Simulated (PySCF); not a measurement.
Consider methylamidogen, `C[NH]` (CH4N•, doublet). Optimised structure (Å), atoms numbered from 1:
```
C    -0.3624   -0.0281   -0.0128
N     0.9425   -0.4396   -0.4117
H    -0.4920   -0.0724    1.0886
H    -1.1381   -0.6554   -0.4772
H    -0.5610    1.0290   -0.2870
H     1.6166    0.1764    0.0621
```

Energies: M06-2X/ma-def2-TZVP (PySCF, density fitting, integration grid level 3) on PBE0-D3(BJ)/ma-def2-SVP structures. Zero-point and thermal terms (298.15 K, 1 bar) come from unscaled PBE0-D3(BJ)/ma-def2-SVP harmonic frequencies, with soft modes damped to free rotors in the entropy.

Problem. What are the vertical and the adiabatic electron affinity for forming the singlet anion?

Solution. 0.27 eV vertical and 0.38 eV adiabatic, the latter with zero-point energy.

---

Consider `[CH2]S` (CH3S•, doublet). Atom numbers as in the mapped SMILES `[CH2:1][SH:2]`.

These are calculated values, M06-2X/ma-def2-TZVP in PySCF (grid level 3) at geometries from PBE0-D3(BJ)/ma-def2-SVP. The prefix ma- adds one diffuse s and one diffuse p function on all atoms but H. Zero-point and thermal terms (298.15 K, 1 bar) come from unscaled PBE0-D3(BJ)/ma-def2-SVP harmonic frequencies, with soft modes damped to free rotors in the entropy.

Problem. What are the vertical and the adiabatic ionisation energy for forming the singlet cation?

Solution. 7.71 eV vertical and 7.59 eV adiabatic, the latter with zero-point energy.

---

Consider `OCCO` (C2H6O2). Atom numbers as in the mapped SMILES `[OH:1][CH2:2][CH2:3][OH:4]`.

Energies: ωB97X-D3(BJ)/ma-def2-TZVP (PySCF, density fitting, integration grid level 2) on PBE0-D3(BJ)/ma-def2-SVP structures. Zero-point and thermal terms (298.15 K, 1 bar) come from unscaled PBE0-D3(BJ)/ma-def2-SVP harmonic frequencies, with soft modes damped to free rotors in the entropy.

**Question.** Rank these of its positions by gas-phase deprotonation enthalpy, most acidic first.
A. C2 (methylene carbon)
B. O1 (hydroxyl oxygen)

**Answer.** B (1533 kJ/mol), A (1682 kJ/mol).

**Question.** For O1 (hydroxyl oxygen), what are ΔE (electronic) and ΔG(298 K) of the loss of the proton?

**Answer.** ΔE = 1570 and ΔG = 1504 kJ/mol, beside ΔH = 1533 kJ/mol. The product is `[O-]CCO`.

Cost: 3 timed runs behind this (inputs of 5 to 10 atoms) took 2.5 to 12 min of wall time each, on one thread of Arm Neoverse V1. The hosts were shared with other jobs, which can slow a run.
